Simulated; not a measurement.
Atom: arsenic atom, As, net charge 0, quartet state.

Quantity: electron affinity (to the triplet state of charge -1; a negative value means that the extra electron is unbound and the number depends on the basis; each state is the SCF solution reached for its spin), in eV. Correlated levels leave the core frozen unless marked. Open shells are spin-unrestricted. Spin-orbit coupling is left out. Frozen are the shells of the preceding noble gas and the d and f shells that filled before the atom's block. Non-relativistic. Anions need diffuse functions: aug- sets have them; def2-D sets add few. Basis-set limits of correlation are two-point, X^-3; Hartree-Fock from the larger set.

```csv
level,program,electron affinity (eV)
r2SCAN/def2-TZVPD,unnamed code,0.39
```

Q: Estimate the value at CCSD(T)/CBS(aug-cc-pVTZ,aug-cc-pVQZ) as computed with an electronic-structure code.

A: 0.78 eV
